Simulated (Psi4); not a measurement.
**B3LYP/def2-TZVPPD run of SiHF (SMILES F[SiH])**

Aim: the vertical ionisation energy of SiHF at B3LYP/def2-TZVPPD, from 2 runs. 

The calculation is run with Psi4 1.11.

## 1. Starting point

The species is SiHF (3 atoms), meant as a singlet with charge 0. SMILES: `F[SiH]`. The coordinates come from a PBE0-D4/def2-TZVP relaxation.

Bond lengths: F1–Si2 1.612 Å, Si2–H3 1.541 Å. Angles: F1–Si2–H3 96.3°.

## 2. Energy and forces at B3LYP/def2-TZVPPD

The input, fhsi.xyz:

```xyz
3
FHSi
F     -1.090200     0.024400    -0.602300
Si     0.186800     0.629400     0.173800
H      0.892400    -0.718600     0.415300
```

The input, calc.py:

```python
import psi4

psi4.set_memory(2200000000)
psi4.set_num_threads(1)
psi4.set_output_file('output.dat', False)

with open('fhsi.xyz') as f:
    atoms = ''.join(f.readlines()[2:])
m = psi4.geometry('0 1\n' + atoms + 'symmetry c1')

psi4.set_options(dict(puream=True, e_convergence=1e-09, d_convergence=1e-08, scf_type='pk', dft_radial_points=99, dft_spherical_points=590))

E, wfn = psi4.gradient('b3lyp/def2-TZVPPD', return_wfn=True)
psi4.oeprop(wfn, 'WIBERG_LOWDIN_INDICES', 'DIPOLE', 'MULLIKEN_CHARGES', title='B3LYP')
print('gradient / Eh bohr^-1')
print(E.np.round(6))
print(f'energy = {wfn.energy():.10f} Eh')
for k, v in sorted(psi4.core.scalar_variables().items()):
    print(f'{k:45s} {v:18.10f}')
```

Run with:

```sh
python calc.py
```

output.dat:

```text
[...]
  Running in c1 symmetry.
[...]
  Nuclear repulsion =   48.194575348987868
[...]
  Multiplicity = 1
[...]
  Nalpha       = 12
  Nbeta        = 12
[...]
    Number of basis functions: 105
[...]
   @RKS iter   1:  -389.94140610558179   -4.03157e-01   4.66632e-03 DIIS/ADIIS
[...]
   @RKS iter  10:  -390.01135065600272   -2.67164e-12   1.71640e-09 DIIS
[...]
    Orbital Energies [Eh]
    ---------------------
    Doubly Occupied:
       1A    -66.169084     2A    -24.688574     3A     -5.323146
       4A     -3.685188     5A     -3.680696     6A     -3.675627
       7A     -1.198782     8A     -0.552013     9A     -0.460801
      10A     -0.455857    11A     -0.411547    12A     -0.251747
[...]
  @RKS Final Energy:  -390.01135065600272
   => Energetics <=
    Nuclear Repulsion Energy =             48.1945753489878683
    One-Electron Energy =                -637.0142935973492513
    Two-Electron Energy =                 224.4193852639031377
    DFT Exchange-Correlation Energy =     -25.6110176715444489
    Empirical Dispersion Energy =           0.0000000000000000
    VV10 Nonlocal Energy =                  0.0000000000000000
    Total Energy =                       -390.0113506560027190
[...]
  -Total Gradient:
     Atom            X                  Y                   Z
    ------   -----------------  -----------------  -----------------
       1        0.004888661720     0.001656920289     0.000000000050
       2       -0.005079237443    -0.000617826403    -0.000000000116
       3        0.000193306850    -0.001037255026     0.000000000067
[...]
 Multipole Moments:
 ------------------------------------------------------------------------------------
     Multipole            Electronic (a.u.)      Nuclear  (a.u.)        Total (a.u.)
 ------------------------------------------------------------------------------------
 L = 1.  Multiply by 2.5417464519 to convert [e a0] to [Debye]
 Dipole X            :         -1.7258405            2.1060013            0.3801608
 Dipole Y            :          0.7811723           -0.6919729            0.0891993
 Dipole Z            :         -0.0000000            0.0000000           -0.0000000
 Magnitude           :                                                    0.3904853
[...]
  Mulliken Charges: (a.u.)
   Center  Symbol    Alpha    Beta     Spin     Total
       1     F     4.60022  4.60022  0.00000 -0.20044
       2    SI     6.85145  6.85145  0.00000  0.29709
       3     H     0.54833  0.54833  0.00000 -0.09665
   Total alpha = 12.00000, Total beta = 12.00000, Total charge = -0.00000
  Wiberg Bond Indices using Orthogonal Lowdin Orbitals:
[...]
```

Standard output:

```text
gradient / Eh bohr^-1
[[ 0.004889  0.001657  0.      ]
 [-0.005079 -0.000618 -0.      ]
 [ 0.000193 -0.001037  0.      ]]
energy = -390.0113506560 Eh
CURRENT ENERGY                                   -390.0113506560
CURRENT REFERENCE ENERGY                         -390.0113506560
DD SOLVATION ENERGY                                 0.0000000000
DFT FUNCTIONAL TOTAL ENERGY                      -390.0113506560
DFT TOTAL ENERGY                                 -390.0113506560
DFT VV10 ENERGY                                     0.0000000000
DFT XC ENERGY                                     -25.6110176715
GRID ELECTRONS ALPHA                               11.9999999293
GRID ELECTRONS BETA                                11.9999999293
GRID ELECTRONS TOTAL                               23.9999998587
NUCLEAR REPULSION ENERGY                           48.1945753490
ONE-ELECTRON ENERGY                              -637.0142935973
PCM POLARIZATION ENERGY                             0.0000000000
PE ENERGY                                           0.0000000000
SCF ITERATION ENERGY                             -390.0113506560
SCF ITERATIONS                                     10.0000000000
SCF TOTAL ENERGY                                 -390.0113506560
TWO-ELECTRON ENERGY                               224.4193852639
XC GRID RADIAL POINTS                              99.0000000000
XC GRID SPHERICAL POINTS                          590.0000000000
XC GRID TOTAL POINTS                           170483.0000000000
```

Run time: 12 s. Hardware: 1 thread of Intel Xeon 6975P-C (Granite Rapids), shared host; peak memory 0.9 GiB.

## 3. The doublet cation: a single-point energy at UB3LYP/def2-TZVPPD

The input, calc.dat:

```
memory 2200 MB

molecule mol {
  1 2
  F
  Si 1 1.612168
  H 2 1.540551 1 96.30929
  symmetry c1
  no_reorient
  no_com
}

set {
  basis                def2-TZVPPD
  reference            uks
  puream               true
  e_convergence        1e-09
  d_convergence        1e-08
  scf_type             pk
  dft_radial_points    99
  dft_spherical_points 590
  maxiter              100
}

e, wfn = energy('b3lyp', return_wfn=True)
oeprop(wfn, 'WIBERG_LOWDIN_INDICES', 'MAYER_INDICES', 'DIPOLE', title='B3LYP')
print_variables()
```

Run with:

```sh
psi4 -n 1 calc.dat calc.out
```

calc.out:

```text
[...]
  Running in c1 symmetry.
[...]
  Nuclear repulsion =   48.194571950340311
[...]
  Multiplicity = 2
[...]
  Nalpha       = 12
  Nbeta        = 11
[...]
    Number of basis functions: 105
[...]
   @UKS iter   1:  -389.58994733096563   -5.16979e-02   4.27184e-03 DIIS/ADIIS
[...]
   @UKS iter  12:  -389.65622632434457   -2.38742e-12   5.22740e-09 DIIS
[...]
   @S^2 Observed:                7.573934664E-01
[...]
    Orbital Energies [Eh]
    ---------------------
    Alpha Occupied:
       1A    -66.522636     2A    -24.968668     3A     -5.670967
       4A     -4.032467     5A     -4.028798     6A     -4.025893
       7A     -1.469997     8A     -0.839462     9A     -0.743155
      10A     -0.718000    11A     -0.704864    12A     -0.583246
    Alpha Virtual:
      13A     -0.387900    14A     -0.280535    15A     -0.209958
      16A     -0.153796    17A     -0.137296    18A     -0.100380
      19A     -0.090242    20A     -0.080821    21A     -0.074439
      22A     -0.061951    23A     -0.032729    24A     -0.011683
      25A      0.017239    26A      0.040593    27A      0.041989
[...]
  @UKS Final Energy:  -389.65622632434457
   => Energetics <=
    Nuclear Repulsion Energy =             48.1945719503403112
    One-Electron Energy =                -629.6567527230218957
    Two-Electron Energy =                 217.1672121870669798
    DFT Exchange-Correlation Energy =     -25.3612577387300107
    Empirical Dispersion Energy =           0.0000000000000000
    VV10 Nonlocal Energy =                  0.0000000000000000
    Total Energy =                       -389.6562263243445727
[...]
 Multipole Moments:
 ------------------------------------------------------------------------------------
     Multipole            Electronic (a.u.)      Nuclear  (a.u.)        Total (a.u.)
 ------------------------------------------------------------------------------------
 L = 1.  Multiply by 2.5417464519 to convert [e a0] to [Debye]
 Dipole X            :         -1.2877786            1.4349602            0.1471816
 Dipole Y            :          0.0118795           -1.6896620           -1.6777824
 Dipole Z            :         -0.0000000            0.0000000           -0.0000000
 Magnitude           :                                                    1.6842257
[...]
```

Run time: 14 s. Hardware: 1 thread of Intel Xeon 6975P-C (Granite Rapids), shared host; peak memory 0.9 GiB.

## 4. Results

At B3LYP/def2-TZVPPD:

```
                                          quantity          value
                        singlet SiHF: total energy  -390.01135 Eh
                       singlet SiHF: dipole moment         0.99 D
                         singlet SiHF: HOMO energy       -6.85 eV
                         singlet SiHF: LUMO energy       -2.91 eV
                       singlet SiHF: HOMO–LUMO gap        3.94 eV
            singlet SiHF: largest force on an atom     0.265 eV/Å
                      doublet cation: total energy  -389.65623 Eh
doublet cation: HOMO energy (highest over α and β)      -15.87 eV
 doublet cation: LUMO energy (lowest over α and β)      -12.48 eV
                              doublet cation: ⟨S²⟩          0.757
vertical ionisation energy (to the doublet cation)       9.663 eV
```

**Reading.** The vertical ionisation energy comes to 9.66 eV (223 kcal/mol). The largest force (singlet SiHF) is 0.27 eV/Å: the shape isn't a stationary point for this species at this level. The negative HOMO energy of the first species, 6.85 eV, lies 2.81 eV below that difference.
